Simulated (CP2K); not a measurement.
# BPH6 (SMILES [BH3-][PH3+]): PBE/TZV2P-MOLOPT-PBE-GTH (core potential)

Aim: the energy change on altering one bond length of BPH6 at PBE/TZV2P-MOLOPT-PBE-GTH (core potential), from 2 runs. 

Program for the calculation: CP2K 2026.2.

## Step 1: Starting point

BPH6: 8 atoms, total charge 0, spin state singlet. As SMILES, `[BH3-][PH3+]`. The coordinates come from a PBE0-D4/def2-TZVP relaxation.

Bond lengths: B1–P2 1.910 Å, B1–H3 1.209 Å, B1–H4 1.209 Å, B1–H5 1.209 Å, P2–H6 1.408 Å, P2–H7 1.409 Å, P2–H8 1.408 Å. Some angles: B1–P2–H6 118.0°, B1–P2–H7 118.1°, B1–P2–H8 118.0°, P2–B1–H3 103.8°, P2–B1–H4 103.8°, P2–B1–H5 103.8°, H6–P2–H7 99.7°, H6–P2–H8 99.7°, H7–P2–H8 99.7°, H3–B1–H4 114.5°.

## Step 2: The energy at PBE/TZV2P-MOLOPT-PBE-GTH (core potential)

File molecule.inp:

```
&GLOBAL
    PROJECT molecule
    RUN_TYPE ENERGY
    PRINT_LEVEL MEDIUM
&END GLOBAL
&FORCE_EVAL
    METHOD QUICKSTEP
    &DFT
        BASIS_SET_FILE_NAME BASIS_MOLOPT_UZH
        POTENTIAL_FILE_NAME POTENTIAL_UZH
        CHARGE 0
        MULTIPLICITY 1
        &QS
            METHOD GPW
            EPS_DEFAULT 1.0E-10
        &END QS
        &MGRID
            CUTOFF 400
            REL_CUTOFF 50
            NGRIDS 4
        &END MGRID
        &POISSON
            PERIODIC NONE
            POISSON_SOLVER WAVELET
        &END POISSON
        &SCF
            SCF_GUESS ATOMIC
            EPS_SCF 1.0E-06
            MAX_SCF 150
            ADDED_MOS 3
            &DIAGONALIZATION
                ALGORITHM STANDARD
            &END DIAGONALIZATION
            &MIXING
                METHOD DIRECT_P_MIXING
                ALPHA 0.4
            &END MIXING
        &END SCF
        &XC
            &XC_FUNCTIONAL PBE
            &END XC_FUNCTIONAL
        &END XC
        &PRINT
            &MOMENTS
                PERIODIC F
                REFERENCE COM
                MAX_MOMENT 1
            &END MOMENTS
            &MO ON
                ENERGIES T
                OCCUPATION_NUMBERS T
                NDIGITS 6
                &EACH
                    QS_SCF 0
                &END EACH
                ADD_LAST NUMERIC
            &END MO
            &HIRSHFELD OFF
            &END HIRSHFELD
        &END PRINT
    &END DFT
    &SUBSYS
        &CELL
            ABC [angstrom] 13.5 13.5 13.5
            PERIODIC NONE
        &END CELL
        &COORD
            UNIT bohr
            B     -1.0508767     0.4293458    -1.7272097
            P      0.8199522    -0.3431743     1.2617701
            H     -3.2000622     0.6483650    -0.9828466
            H     -0.6950413    -1.3798780    -3.0764741
            H     -0.1048798     2.3700945    -2.4753523
            H      0.7914173     1.4280660     3.2480613
            H      3.4451597    -0.7186628     1.0338692
            H      0.1685636    -2.5420596     2.6127353
        &END COORD
        &TOPOLOGY
            &CENTER_COORDINATES
            &END CENTER_COORDINATES
        &END TOPOLOGY
        &KIND B
            BASIS_SET TZV2P-MOLOPT-PBE-GTH-q3
            POTENTIAL GTH-PBE-q3
        &END KIND
        &KIND P
            BASIS_SET TZV2P-MOLOPT-PBE-GTH-q5
            POTENTIAL GTH-PBE-q5
        &END KIND
        &KIND H
            BASIS_SET TZV2P-MOLOPT-PBE-GTH-q1
            POTENTIAL GTH-PBE-q1
        &END KIND
    &END SUBSYS
&END FORCE_EVAL
```

The run is started by

```bash
$ OMP_NUM_THREADS=1 cp2k.psmp -i molecule.inp -o molecule.out
```

What it wrote:

```text
CP2K| version string:                                       CP2K version 2026.2
[...]
 GLOBAL| Method name                                                        CP2K
[...]
 GLOBAL| Run type                                                         ENERGY
[...]
 DFT| Spin restricted Kohn-Sham (RKS) calculation                            RKS
 DFT| Multiplicity                                                             1
[...]
 DFT| Charge                                                                   0
[...]
 FUNCTIONAL| PBE:
 QS| Method:                                                                 GPW
[...]
 QS| Density cutoff [a.u.]:                                                200.0
[...]
 QS| Relative density cutoff [a.u.]:                                        25.0
[...]
                             - Atoms:                                          8
[...]
                             - Spherical basis functions:                    142
[...]
 Number of electrons:                                                         14
[...]
     1 P_Mix/Diag. 0.40E+00    8.5     1.04140295       -12.5006951643 -1.25E+01
[...]
    13 DIIS/Diag.  0.10E-06    6.7     0.00000014       -12.9398578655 -3.43E-12
  *** SCF run converged in    13 steps ***
[...]
  Overlap energy of the core charge distribution:               0.00000361260835
  Self energy of the core charge distribution:                -30.88825013846689
  Core Hamiltonian energy:                                      8.56280942513814
  Hartree energy:                                              14.25018067695847
  Exchange-correlation energy:                                 -4.86460144170031
  Total energy:                                               -12.93985786546224
[...]
                     Mulliken Population Analysis
 #  Atom  Element  Kind  Atomic population                           Net charge
       1     B        1          3.025808                             -0.025808
       2     P        2          4.823050                              0.176950
       3     H        3          1.059425                             -0.059425
       4     H        3          1.059321                             -0.059321
       5     H        3          1.059413                             -0.059413
       6     H        3          0.990985                              0.009015
       7     H        3          0.990999                              0.009001
       8     H        3          0.991000                              0.009000
 # Total charge                             14.000000                  0.000000
[...]
  Dipole moment [Debye]
    X=  0.1953703E+01 Y= -0.8067366E+00 Z=  0.3121504E+01  Total=      3.7698229
 ENERGY| Total FORCE_EVAL ( QS ) energy [hartree]            -12.939857865462244
[...]
```

It took 91 s on 1 thread of Intel Xeon Platinum 8559C (Emerald Rapids), shared host; peak memory 1.9 GiB.

## Step 3: The distorted shape

File calc.inp:

```
&FORCE_EVAL
  METHOD QUICKSTEP
  &DFT
    BASIS_SET_FILE_NAME BASIS_MOLOPT_UZH
    POTENTIAL_FILE_NAME POTENTIAL_UZH
    CHARGE 0
    MULTIPLICITY 1
    &QS
      METHOD GPW
      EPS_DEFAULT 1.0E-10
    &END QS
    &MGRID
      CUTOFF 400
      REL_CUTOFF 50
      NGRIDS 4
    &END MGRID
    # no periodic images
    &POISSON
      PERIODIC NONE
      POISSON_SOLVER WAVELET
    &END POISSON
    # SCF settings
    &SCF
      SCF_GUESS ATOMIC
      EPS_SCF 1.0E-06
      MAX_SCF 80
      ADDED_MOS 3
      &DIAGONALIZATION
        ALGORITHM STANDARD
      &END DIAGONALIZATION
      &MIXING
        METHOD DIRECT_P_MIXING
        ALPHA 0.4
      &END MIXING
    &END SCF
    # exchange and correlation
    &XC
      &XC_FUNCTIONAL PBE
      &END XC_FUNCTIONAL
    &END XC
    &PRINT
      &MOMENTS
        PERIODIC F
        REFERENCE COM
        MAX_MOMENT 1
      &END MOMENTS
      &MO ON
        ENERGIES T
        OCCUPATION_NUMBERS T
        NDIGITS 6
        &EACH
          QS_SCF 0
        &END EACH
        ADD_LAST NUMERIC
      &END MO
      &HIRSHFELD OFF
      &END HIRSHFELD
    &END PRINT
  &END DFT
  &SUBSYS
    # box in angstrom
    &CELL
      ABC [angstrom] 13.5 13.5 13.5
      PERIODIC NONE
    &END CELL
    &COORD
      B     -0.706277    -0.080894    -0.795232
      P      0.283723    -0.489694     0.786468
      H     -1.843577     0.035006    -0.401332
      H     -0.517977    -1.038294    -1.509232
      H     -0.055500     1.254200    -1.309900
      H      0.268623     0.447606     1.837568
      H      1.672923    -0.688394     0.665868
      H     -0.060977    -1.653294     1.501368
    &END COORD
    &TOPOLOGY
      &CENTER_COORDINATES
      &END CENTER_COORDINATES
    &END TOPOLOGY
    &KIND B
      BASIS_SET TZV2P-MOLOPT-PBE-GTH-q3
      POTENTIAL GTH-PBE-q3
    &END KIND
    &KIND P
      BASIS_SET TZV2P-MOLOPT-PBE-GTH-q5
      POTENTIAL GTH-PBE-q5
    &END KIND
    &KIND H
      BASIS_SET TZV2P-MOLOPT-PBE-GTH-q1
      POTENTIAL GTH-PBE-q1
    &END KIND
  &END SUBSYS
&END FORCE_EVAL

&GLOBAL
  PROJECT_NAME calc
  RUN_TYPE ENERGY
  PRINT_LEVEL MEDIUM
&END GLOBAL
```

The run is started by

```bash
$ OMP_NUM_THREADS=1 cp2k.psmp -i calc.inp -o calc.out
```

What it wrote, cut to the lines that bear on the results:

```text
CP2K| version string:                                       CP2K version 2026.2
[...]
 GLOBAL| Method name                                                        CP2K
[...]
 GLOBAL| Run type                                                         ENERGY
[...]
 DFT| Spin restricted Kohn-Sham (RKS) calculation                            RKS
 DFT| Multiplicity                                                             1
[...]
 DFT| Charge                                                                   0
[...]
 FUNCTIONAL| PBE:
 QS| Method:                                                                 GPW
[...]
 QS| Density cutoff [a.u.]:                                                200.0
[...]
 QS| Relative density cutoff [a.u.]:                                        25.0
[...]
                             - Atoms:                                          8
[...]
                             - Spherical basis functions:                    142
[...]
 Number of electrons:                                                         14
[...]
     1 P_Mix/Diag. 0.40E+00   10.2     1.04199794       -12.4717405908 -1.25E+01
[...]
    13 DIIS/Diag.  0.25E-06    6.7     0.00000070       -12.9109874024 -2.89E-12
  *** SCF run converged in    13 steps ***
[...]
  Overlap energy of the core charge distribution:               0.00000245035260
  Self energy of the core charge distribution:                -30.88825013846689
  Core Hamiltonian energy:                                      8.38587444404436
  Hartree energy:                                              14.38336603719444
  Exchange-correlation energy:                                 -4.79198019549472
  Total energy:                                               -12.91098740237021
[...]
                     Mulliken Population Analysis
 #  Atom  Element  Kind  Atomic population                           Net charge
       1     B        1          3.080158                             -0.080158
       2     P        2          4.803823                              0.196177
       3     H        3          1.049778                             -0.049778
       4     H        3          1.049691                             -0.049691
[...]
  Dipole moment [Debye]
    X=  0.1770925E+01 Y= -0.1265728E+01 Z=  0.3347462E+01  Total=      3.9929616
 ENERGY| Total FORCE_EVAL ( QS ) energy [hartree]            -12.910987402370207
[...]
```

Wall time 94 s (1 thread of Intel Xeon Platinum 8559C (Emerald Rapids), shared host); peak memory 1.9 GiB.

## Step 4: Outcome

At PBE/TZV2P-MOLOPT-PBE-GTH (core potential):

| quantity | value |
| --- | --- |
| first shape: total energy | -12.93986 Eh |
| first shape: dipole moment | 3.77 D |
| first shape: HOMO energy | -7.30 eV |
| first shape: LUMO energy | -0.40 eV |
| first shape: HOMO–LUMO gap | 6.90 eV |
| distorted shape: total energy | -12.91099 Eh |
| distorted shape: dipole moment | 3.99 D |
| distorted shape: HOMO energy | -6.60 eV |
| distorted shape: LUMO energy | -0.61 eV |
| distorted shape: HOMO–LUMO gap | 5.99 eV |
| energy change with the B1–H5 bond stretched from 1.209 to 1.572 Å | 0.786 eV |

With the B1–H5 bond stretched from 1.209 to 1.572 Å the energy rises by 0.79 eV (75.8 kJ/mol). The first shape isn't relaxed at this level, so the change isn't measured from a minimum.
